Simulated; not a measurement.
## PdS2 (Pbca, No. 61)

The numbers are results of PBE-D3(BJ) (plane waves, PAW), not measurements.

Settings: plane-wave cutoff 500 eV, scalar-relativistic PAW data made under PBE.

Cell: relaxed at this level.

```json
{
  "equilibrium_volume_per_atom": "18.23 Å³/atom"
}
```
